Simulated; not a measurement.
hcp Cd was calculated with PBEsol (plane waves, PAW).

Settings: plane-wave cutoff 520 eV, 24×24×12 k mesh (along the axes of the cell as run), Fermi–Dirac smearing of a width set by the program, scalar-relativistic PAW data made under PBE.

Computed at the level's own relaxed cell.

Hill averages of the elastic tensor: K = 57.3 GPa, G = 24.6 GPa. Volume 21.020 Å³/atom, mean atomic mass 112.411 u.

Problem. Work out the density, the sound velocities of a polycrystal and the elastic Debye temperature at this level.

Solution. ρ = 1.66054 × 112.411/21.020 = 8.880 g/cm³. v_l = √[(K + 4G/3)/ρ] = 3.185 km/s and v_t = √(G/ρ) = 1.664 km/s. The mean follows from 3/v_m³ = 1/v_l³ + 2/v_t³: v_m = 1.862 km/s. Θ_D = (ħ/k_B) v_m (6π²/V)^(1/3) = 76.38 K Å s/km × 1.862 × 1.4123 Å⁻¹ = 201 K, counting all atoms of the cell.
